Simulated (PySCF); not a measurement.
# C4H8, SMILES `[CH2]CC[CH2]` (charge 0, multiplicity 3)

All values below come from PBE-D3(BJ)/def2-TZVP // B3LYP-D3(BJ)/def2-TZVP in PySCF 2.14.0.

```yaml
highest_occupied_spin_orbital: -4.57 eV
dipole_moment: 0.000 e·Å
total_energy: -156.9449 Ha
cost: roughly 5 core-minutes
```

Bonded distances (Å): C1–C2 1.483, C1–H5 1.081, C1–H6 1.082, C2–C3 1.538, C2–H7 1.102, C2–H8 1.095, C3–C4 1.483, C3–H9 1.102, C3–H10 1.095, C4–H11 1.081, C4–H12 1.082. Angles (°): C2–C1–H5 121.3, C2–C1–H6 120.5, H5–C1–H6 117.8, C1–C2–C3 113.7, C1–C2–H7 110.2, C1–C2–H8 110.2, C3–C2–H7 107.8, C3–C2–H8 109.4, H7–C2–H8 105.2, C2–C3–C4 113.7, C2–C3–H9 107.9, C2–C3–H10 109.4, C4–C3–H9 110.2, C4–C3–H10 110.2, H9–C3–H10 105.1, C3–C4–H11 121.3, C3–C4–H12 120.5, H11–C4–H12 117.8.
Charge 0, spin multiplicity 3.
